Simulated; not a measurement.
Input file:

```yaml
crystal:
  periodic: [false, false, false]
  atoms:
    - {symbol: B, position_ang: [0.000000, 0.000000, 0.000000]}
    - {symbol: Cl, position_ang: [0.000000, 0.000000, 2.746000]}
basis:
  gaussian: {orbitals: 6-31G}
magnetization: {spin_polarized: false, initial_magnetization: 2}
correlation: {method: ccsdt_q_b, electrons: all}
output: {forces: true}
```

```sh
$ dft run in.yaml --threads 1 --pin off --events-out ev --progress --plain --max-ram 2393MiB
```

Log:

```
434 factors; integrals over basis functions are off by at most 7.8e-8 eV
mean field evaluation 1: about -13168.0366 eV, gradient 7.9e0 eV
mean field evaluation 2: about -13168.0609 eV, gradient 7.9e0 eV
mean field evaluation 4: about -13169.0751 eV, gradient 1.8e0 eV
mean field evaluation 8: about -13169.1654 eV, gradient 2.3e-1 eV
mean field evaluation 16: about -13168.0365 eV, gradient 7.9e0 eV
mean field evaluation 32: about -13169.1208 eV, gradient 1.3e0 eV
mean field evaluation 64: about -13169.0537 eV, gradient 5.5e-7 eV
mean field evaluation 96: about -13169.1653 eV, gradient 5.0e-2 eV
mean field evaluation 128: about -13169.1643 eV, gradient 1.3e-1 eV
mean field evaluation 160: about -13169.0115 eV, gradient 6.8e-7 eV
...
mean field evaluation 704: about -13168.7692 eV, gradient 9.6e-3 eV
mean field evaluation 736: about -13169.1661 eV, gradient 7.6e-4 eV
mean field evaluation 768: about -13161.7225 eV, gradient 9.6e-2 eV
mean field evaluation 800: about -13169.0115 eV, gradient 4.7e-4 eV
mean field evaluation 832: about -13161.7227 eV, gradient 2.6e-4 eV
mean field -13169.16611024 eV, -483.9579281700 hartree, gradient 3.0e-6 eV, S^2 2.000000; 19 other end points of the search recorded, 0 dependent functions left out
mean field evaluation 864: about -13169.0821 eV, gradient 1.6e0 eV
mean field evaluation 896: about -13169.0674 eV, gradient 1.1e-1 eV
mean field evaluation 928: about -13169.0335 eV, gradient 8.8e-2 eV
mean field evaluation 960: about -13169.0660 eV, gradient 3.0e-1 eV
determinant -13169.16611024 eV, -483.9579281700 hartree, with singles and doubles -13171.43972754 eV, -484.0414820645 hartree
determinant -13169.05368886 eV, -483.9537967606 hartree, with singles and doubles -13171.16631724 eV, -484.0314344214 hartree
determinant -13169.01148431 eV, -483.9522457720 hartree, with singles and doubles -13171.12319330 eV, -484.0298496460 hartree
determinant -13168.76915847 eV, -483.9433404613 hartree, with singles and doubles -13170.92903794 eV, -484.0227145679 hartree
determinant -13168.46223862 eV, -483.9320613649 hartree, with singles and doubles -13170.62042188 eV, -484.0113731370 hartree
determinant -13165.68195195 eV, -483.8298877143 hartree, with singles and doubles -13168.56775393 eV, -483.9359389812 hartree
determinant -13169.16611024 eV, -483.9579281700 hartree, with singles and doubles -13171.44109556 eV, -484.0415323384 hartree
determinant -13169.05368886 eV, -483.9537967606 hartree, with singles and doubles -13171.16810880 eV, -484.0315002599 hartree
determinant -13169.01148431 eV, -483.9522457720 hartree, with singles and doubles -13171.12323660 eV, -484.0298512371 hartree
determinant -13168.76915847 eV, -483.9433404613 hartree, with singles and doubles -13170.93438611 eV, -484.0229111096 hartree
mean field evaluation 992: about -13169.1189 eV, gradient 1.3e0 eV
reference -13169.16611024 eV, -483.9579281700 hartree; 12, 10 occupied and 10, 12 virtual orbitals, 434 factors
Error: the run needs more than the 2.33 GiB of memory given, because the steps of its equations don't fit beside its arrays
refused for memory
```

The run gave no result to rely on (out of memory).

Ran on 1 thread of Arm Neoverse V1, shared host: 45 s wall, 0.83 GiB peak host memory.
